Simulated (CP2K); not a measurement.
# MP2/aug-cc-pVTZ run of AlCl (SMILES [Al][Cl])

Aim: the energy change on altering one bond length of AlCl at MP2/aug-cc-pVTZ, from 2 runs. 

The calculation is run with CP2K 2026.2.

## 1. The structure to begin with

AlCl has 2 atoms, charge 0, and is taken as a singlet. SMILES: `[Al][Cl]`. Geometry: the measured bond length.

Bond lengths: Al1–Cl2 2.130 Å.

## 2. A single-point energy at MP2/aug-cc-pVTZ

molecule.xyz reads:

```xyz
2

Al     0.000000     0.000000     0.000000
Cl     0.000000     0.000000     2.130113
```

qs.inp reads:

```
&GLOBAL
  PROJECT qs
  RUN_TYPE ENERGY
  PRINT_LEVEL MEDIUM
&END GLOBAL
&FORCE_EVAL
  METHOD QUICKSTEP
  &DFT
    BASIS_SET_FILE_NAME ./aug_cc_pvtz.basis
    POTENTIAL_FILE_NAME POTENTIAL
    CHARGE 0
    MULTIPLICITY 1
    ! Quickstep
    &QS
      METHOD GAPW
      EPS_DEFAULT 1.0E-10
    &END QS
    ! plane-wave cutoff in Ry
    &MGRID
      CUTOFF 280
      REL_CUTOFF 50
      NGRIDS 4
    &END MGRID
    ! isolated system
    &POISSON
      PERIODIC NONE
      POISSON_SOLVER MULTIPOLE
    &END POISSON
    ! SCF settings
    &SCF
      SCF_GUESS ATOMIC
      EPS_SCF 1.0E-07
      MAX_SCF 100
      ADDED_MOS 3
      &DIAGONALIZATION
        ALGORITHM STANDARD
      &END DIAGONALIZATION
      &MIXING
        METHOD DIRECT_P_MIXING
        ALPHA 0.4
      &END MIXING
    &END SCF
    &XC
      &XC_FUNCTIONAL NONE
      &END XC_FUNCTIONAL
      ! exact exchange
      &HF
        FRACTION 1
        &SCREENING
          EPS_SCHWARZ 1.0E-10
          SCREEN_ON_INITIAL_P F
        &END SCREENING
        &INTERACTION_POTENTIAL
          POTENTIAL_TYPE COULOMB
        &END INTERACTION_POTENTIAL
        &MEMORY
          MAX_MEMORY 1050
        &END MEMORY
      &END HF
      ! correlation from orbitals
      &WF_CORRELATION
        &MP2
          METHOD DIRECT_CANONICAL
        &END MP2
        MEMORY 900
      &END WF_CORRELATION
    &END XC
    ! extra output
    &PRINT
      &MOMENTS
        PERIODIC F
        REFERENCE COM
        MAX_MOMENT 1
      &END MOMENTS
      &MO ON
        ENERGIES T
        OCCUPATION_NUMBERS T
        NDIGITS 6
        &EACH
          QS_SCF 0
        &END EACH
        ADD_LAST NUMERIC
      &END MO
      &LOWDIN ON
      &END LOWDIN
      &HIRSHFELD OFF
      &END HIRSHFELD
    &END PRINT
  &END DFT
  ! structure
  &SUBSYS
    ! box in angstrom
    &CELL
      ABC [angstrom] 8.6 8.6 10.7
      PERIODIC NONE
    &END CELL
    &TOPOLOGY
      COORD_FILE_NAME molecule.xyz
      COORD_FILE_FORMAT XYZ
      &CENTER_COORDINATES
      &END CENTER_COORDINATES
    &END TOPOLOGY
    &KIND Al
      BASIS_SET aug-cc-pVTZ
      POTENTIAL ALL
      LEBEDEV_GRID 194
      RADIAL_GRID 100
    &END KIND
    &KIND Cl
      BASIS_SET aug-cc-pVTZ
      POTENTIAL ALL
      LEBEDEV_GRID 194
      RADIAL_GRID 100
    &END KIND
  &END SUBSYS
&END FORCE_EVAL
```

Command:

```
$ OMP_NUM_THREADS=1 cp2k.psmp -i qs.inp > qs.out 2>&1
```

The log of the run:

```text
CP2K| version string:                                       CP2K version 2026.2
[...]
 GLOBAL| Method name                                                        CP2K
[...]
 GLOBAL| Run type                                                         ENERGY
[...]
 DFT| Spin restricted Kohn-Sham (RKS) calculation                            RKS
 DFT| Multiplicity                                                             1
[...]
 DFT| Charge                                                                   0
[...]
 QS| Method:                                                                GAPW
[...]
 QS| Density cutoff [a.u.]:                                                140.0
[...]
 QS| Relative density cutoff [a.u.]:                                        25.0
[...]
                             - Atoms:                                          2
[...]
                             - Spherical basis functions:                    100
[...]
 Number of electrons:                                                         30
[...]
     1 P_Mix/Diag. 0.40E+00   32.7     0.69076672      -701.4454010481 -7.01E+02
[...]
    17 DIIS/Diag.  0.41E-07    0.4     0.00000003      -701.5107528378  3.41E-13
  *** SCF run converged in    17 steps ***
[...]
  Overlap energy of the core charge distribution:               0.00000000207827
  Self energy of the core charge distribution:               -304.78469264067684
  Core Hamiltonian energy:                                   -398.82744601590878
  Hartree energy:                                              47.89556378478257
  Exchange-correlation energy:                                  0.00000000000000
  Hartree-Fock Exchange energy:                               -45.72395092070154
[...]
                     Mulliken Population Analysis
 #  Atom  Element  Kind  Atomic population                           Net charge
       1     Al       1         12.687468                              0.312532
       2     Cl       2         17.312532                             -0.312532
 # Total charge                             30.000000                 -0.000000
[...]
  Dipole moment [Debye]
    X=  0.1457400E-08 Y=  0.1457401E-08 Z= -0.1474504E+01  Total=      1.4745043
[...]
 ENERGY| Total FORCE_EVAL ( QS ) energy [hartree]           -701.858783975412393
[...]
```

It took 69 s on 1 thread of Arm Neoverse V1, shared host; peak memory 0.57 GiB.

## 3. The distorted shape

molecule.xyz reads:

```xyz
2

Al     0.000000     0.000000    -1.065087
Cl     0.000000     0.000000     2.130113
```

calc.inp reads:

```
&GLOBAL
    PROJECT_NAME calc
    RUN_TYPE ENERGY
    PRINT_LEVEL MEDIUM
&END GLOBAL
&FORCE_EVAL
    METHOD Quickstep
    &DFT
        BASIS_SET_FILE_NAME ./aug_cc_pvtz.basis
        POTENTIAL_FILE_NAME POTENTIAL
        CHARGE 0
        MULTIPLICITY 1
        &QS
            METHOD GAPW
            EPS_DEFAULT 1.0E-10
        &END QS
        # real-space grids
        &MGRID
            CUTOFF 280
            REL_CUTOFF 50
            NGRIDS 4
        &END MGRID
        # no periodic images
        &POISSON
            PERIODIC NONE
            POISSON_SOLVER MULTIPOLE
        &END POISSON
        # SCF settings
        &SCF
            SCF_GUESS ATOMIC
            EPS_SCF 1.0E-07
            MAX_SCF 150
            ADDED_MOS 10
            &DIAGONALIZATION
                ALGORITHM STANDARD
            &END DIAGONALIZATION
            &MIXING
                METHOD DIRECT_P_MIXING
                ALPHA 0.4
            &END MIXING
        &END SCF
        &XC
            &XC_FUNCTIONAL NONE
            &END XC_FUNCTIONAL
            # exact exchange
            &HF
                FRACTION 1
                &SCREENING
                    EPS_SCHWARZ 1.0E-10
                    SCREEN_ON_INITIAL_P F
                &END SCREENING
                &INTERACTION_POTENTIAL
                    POTENTIAL_TYPE COULOMB
                &END INTERACTION_POTENTIAL
                &MEMORY
                    MAX_MEMORY 1050
                &END MEMORY
            &END HF
            &WF_CORRELATION
                &MP2
                    METHOD DIRECT_CANONICAL
                &END MP2
                MEMORY 900
            &END WF_CORRELATION
        &END XC
        &PRINT
            &MOMENTS
                PERIODIC F
                REFERENCE COM
                MAX_MOMENT 1
            &END MOMENTS
            &MO ON
                ENERGIES T
                OCCUPATION_NUMBERS T
                NDIGITS 6
                &EACH
                    QS_SCF 0
                &END EACH
                ADD_LAST NUMERIC
            &END MO
            &LOWDIN ON
            &END LOWDIN
            &HIRSHFELD OFF
            &END HIRSHFELD
            &MO_MOLDEN ON
                NDIGITS 8
            &END MO_MOLDEN
        &END PRINT
    &END DFT
    &SUBSYS
        # box in angstrom
        &CELL
            ABC [angstrom] 8.6 8.6 11.8
            PERIODIC NONE
        &END CELL
        &TOPOLOGY
            COORD_FILE_NAME molecule.xyz
            COORD_FILE_FORMAT XYZ
            &CENTER_COORDINATES
            &END CENTER_COORDINATES
        &END TOPOLOGY
        &KIND Al
            BASIS_SET aug-cc-pVTZ
            POTENTIAL ALL
            LEBEDEV_GRID 194
            RADIAL_GRID 100
        &END KIND
        &KIND Cl
            BASIS_SET aug-cc-pVTZ
            POTENTIAL ALL
            LEBEDEV_GRID 194
            RADIAL_GRID 100
        &END KIND
    &END SUBSYS
&END FORCE_EVAL
```

Command:

```
$ OMP_NUM_THREADS=1 cp2k.psmp -i calc.inp > calc.out 2>&1
```

The log of the run:

```text
CP2K| version string:                                       CP2K version 2026.2
[...]
 GLOBAL| Method name                                                        CP2K
[...]
 GLOBAL| Run type                                                         ENERGY
[...]
 DFT| Spin restricted Kohn-Sham (RKS) calculation                            RKS
 DFT| Multiplicity                                                             1
[...]
 DFT| Charge                                                                   0
[...]
 QS| Method:                                                                GAPW
[...]
 QS| Density cutoff [a.u.]:                                                140.0
[...]
 QS| Relative density cutoff [a.u.]:                                        25.0
[...]
                             - Atoms:                                          2
[...]
                             - Spherical basis functions:                    100
[...]
 Number of electrons:                                                         30
[...]
     1 P_Mix/Diag. 0.40E+00   30.4     0.38212363      -701.0804001844 -7.01E+02
[...]
    18 DIIS/Diag.  0.30E-07    0.4     0.00000004      -701.4378142262  6.82E-13
  *** SCF run converged in    18 steps ***
[...]
  Overlap energy of the core charge distribution:               0.00000000000000
  Self energy of the core charge distribution:               -304.78469264067684
  Core Hamiltonian energy:                                   -399.02572710099076
  Hartree energy:                                              48.13991049874550
  Exchange-correlation energy:                                  0.00000000000000
  Hartree-Fock Exchange energy:                               -45.62895427223823
[...]
                     Mulliken Population Analysis
 #  Atom  Element  Kind  Atomic population                           Net charge
       1     Al       1         12.214353                              0.785647
       2     Cl       2         17.785647                             -0.785647
 # Total charge                             30.000000                 -0.000000
[...]
  Dipole moment [Debye]
    X=  0.1264751E-08 Y=  0.1264777E-08 Z= -0.9883222E+01  Total=      9.8832218
[...]
 ENERGY| Total FORCE_EVAL ( QS ) energy [hartree]           -701.779738857147549
[...]
```

Run time: 64 s. Hardware: 1 thread of Arm Neoverse V1, shared host; peak memory 0.6 GiB.

## 4. Results

Level: MP2/aug-cc-pVTZ.

```
                                                                quantity          value
                                               first shape: total energy  -701.85878 Eh
    first shape: dipole moment (of the density that the program reports)         1.47 D
                        first shape: HOMO energy (Hartree–Fock orbitals)       -8.89 eV
                        first shape: LUMO energy (Hartree–Fock orbitals)        0.52 eV
                      first shape: HOMO–LUMO gap (Hartree–Fock orbitals)        9.41 eV
                                         first shape: correlation energy     -348.0 mEh
                                           distorted shape: total energy  -701.77974 Eh
distorted shape: dipole moment (of the density that the program reports)         9.88 D
                    distorted shape: HOMO energy (Hartree–Fock orbitals)       -9.35 eV
                    distorted shape: LUMO energy (Hartree–Fock orbitals)       -0.67 eV
                  distorted shape: HOMO–LUMO gap (Hartree–Fock orbitals)        8.68 eV
                                     distorted shape: correlation energy     -341.9 mEh
     energy change with the Al1–Cl2 bond stretched from 2.130 to 3.195 Å       2.151 eV
```

**Reading.** With the Al1–Cl2 bond stretched from 2.130 to 3.195 Å the energy rises by 2.15 eV (50 kcal/mol). The first shape isn't relaxed at this level, so the change isn't measured from a minimum.
